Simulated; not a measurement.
The same path of FH + H4Si (7 atoms, charge 0, multiplicity 1) was run twice with different band settings. Lost on the way: Si1–H2, F6–H7. Made: Si1–F6, H2–H7.

These are results of an electronic-structure code, RKS B3LYP-D4/def2-SVP, not measurements.

Relaxed end points:

```xyz
7
Properties=species:S:1:pos:R:3
Si 0.278 0.000 -0.117
H 0.249 0.000 1.380
H 1.707 0.000 -0.542
H -0.395 1.224 -0.623
H -0.395 -1.224 -0.623
F -2.455 0.000 1.280
H -1.752 0.000 1.886
```

```xyz
7
Properties=species:S:1:pos:R:3
Si -0.256 0.000 -0.739
H -0.515 0.000 3.439
H 1.075 0.000 -0.076
H -0.426 1.222 -1.569
H -0.426 -1.222 -1.569
F -1.407 0.000 0.419
H -0.812 0.000 2.737
```

Common settings: climbing image yes; spring 5.0 eV/Å²; optimiser quadratic models (default); start path through a guess of the saddle point; force threshold 0.05 eV/Å; iteration limit 60; end points relaxed.

| run | movable images |
| --- | --- |
| 1 | 5 |
| 2 | 2 |

Task: What does each run give, and how far can it be trusted?

Result: Run 1: converged after 10 iterations, highest image 1.383 eV above the first end. Neighbouring images differ by up to 1.3 eV, so the band resolves the path poorly. A vibrational analysis at the climbing image gives 2 clearly imaginary modes (1173i, 113i cm⁻¹): a point of higher order. A lower path may pass nearby, or the ends, which weren't checked, may share the extra mode.
Run 2: converged after 9 iterations, highest image 1.383 eV above the first end. Neighbouring images differ by up to 2.1 eV, so the band resolves the path poorly. Another band between the same ends (5 images) ends at a top of the same energy, where a vibrational analysis finds 2 clearly imaginary modes. So few images can step over the top or miss a turn of the path.
The orbitals stay closed-shell, which can raise the energy where a bond breaks towards radicals; this wasn't checked here.

Wall time of the runs: B3LYP-D4/def2-SVP relaxation (2 runs, 7 atoms), 8.1 to 16 s each; B3LYP-D4/def2-SVP vibrational analysis, 22 s; B3LYP-D4/def2-SVP path search (2 runs, 7 atoms), 25 to 64 s each. They ran on one thread of Arm Neoverse V1. Launch command: `dft run input.yaml --threads 1 --pin off --max-ram 2048MiB --backend cpu --events-out ev --progress --plain --runs-dir out`. The times give a sense of scale, and aren't a controlled comparison. The hosts were shared, so the times are rough. The program was a development build.
